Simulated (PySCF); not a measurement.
Donors bound to B(Cl)3. Isolated molecules, 0 K electronic values unless said otherwise. One relaxed conformer stands for each flexible species; it need not be the lowest. Strings in code marks are SMILES.

Method: B3LYP-D3(BJ)/def2-TZVP // B3LYP-D3(BJ)/def2-SVP (PySCF). B3LYP has the VWN-RPA correlation part, as in Gaussian. Delta-SCF ions had no search for a lower state. Excitations are Tamm–Dancoff values on a coarser integration grid. The basis has no diffuse functions, so Rydberg states are missing or too high.

```json
[
 {"species": "adduct with NH3 ([B(Cl)3(NH3)])", "HOMO–LUMO gap (eV)": "7.09", "S1 oscillator strength": "0.000", "HOMO (eV)": "-7.77", "S1 excitation (TDA) (eV)": "6.24", "vertical ionisation energy (Delta-SCF) (eV)": "10.04"},
 {"species": "free base NH3", "HOMO–LUMO gap (eV)": "8.03", "S1 oscillator strength": "–", "HOMO (eV)": "-7.45", "S1 excitation (TDA) (eV)": "–", "vertical ionisation energy (Delta-SCF) (eV)": "11.03"},
 {"species": "adduct with H2O ([B(Cl)3(H2O)])", "HOMO–LUMO gap (eV)": "7.23", "S1 oscillator strength": "0.000", "HOMO (eV)": "-8.09", "S1 excitation (TDA) (eV)": "6.34", "vertical ionisation energy (Delta-SCF) (eV)": "10.39"},
 {"species": "adduct with N(CH3)3", "HOMO–LUMO gap (eV)": "7.81", "S1 oscillator strength": "0.000", "HOMO (eV)": "-7.57", "S1 excitation (TDA) (eV)": "7.12", "vertical ionisation energy (Delta-SCF) (eV)": "9.70"},
 {"species": "adduct with O(CH3)2 ([B(Cl)3(O(CH3)2)])", "HOMO–LUMO gap (eV)": "8.10", "S1 oscillator strength": "0.000", "HOMO (eV)": "-7.76", "S1 excitation (TDA) (eV)": "7.26", "vertical ionisation energy (Delta-SCF) (eV)": "9.96"},
 {"species": "free base O(CH3)2 (`COC`)", "HOMO–LUMO gap (eV)": "8.22", "S1 oscillator strength": "0.063", "HOMO (eV)": "-7.21", "S1 excitation (TDA) (eV)": "7.13", "vertical ionisation energy (Delta-SCF) (eV)": "9.95"},
 {"species": "adduct with pyridine", "HOMO–LUMO gap (eV)": "4.60", "S1 oscillator strength": "0.000", "HOMO (eV)": "-7.44", "S1 excitation (TDA) (eV)": "3.85", "vertical ionisation energy (Delta-SCF) (eV)": "9.54"},
 {"species": "free base pyridine", "HOMO–LUMO gap (eV)": "6.10", "S1 oscillator strength": "0.005", "HOMO (eV)": "-7.16", "S1 excitation (TDA) (eV)": "4.81", "vertical ionisation energy (Delta-SCF) (eV)": "9.50"},
 {"species": "adduct with CH3CN", "HOMO–LUMO gap (eV)": "5.64", "S1 oscillator strength": "0.002", "HOMO (eV)": "-7.42", "S1 excitation (TDA) (eV)": "4.82", "vertical ionisation energy (Delta-SCF) (eV)": "9.59"},
 {"species": "free base CH3CN (`CC#N`)", "HOMO–LUMO gap (eV)": "9.63", "S1 oscillator strength": "0.000", "HOMO (eV)": "-9.19", "S1 excitation (TDA) (eV)": "7.72", "vertical ionisation energy (Delta-SCF) (eV)": "12.20"},
 {"species": "adduct with CH3OH", "HOMO–LUMO gap (eV)": "7.35", "S1 oscillator strength": "0.000", "HOMO (eV)": "-7.86", "S1 excitation (TDA) (eV)": "6.48", "vertical ionisation energy (Delta-SCF) (eV)": "10.11"},
 {"species": "free base CH3OH (`CO`)", "HOMO–LUMO gap (eV)": "8.32", "S1 oscillator strength": "0.000", "HOMO (eV)": "-7.65", "S1 excitation (TDA) (eV)": "6.93", "vertical ionisation energy (Delta-SCF) (eV)": "10.86"}
]
```
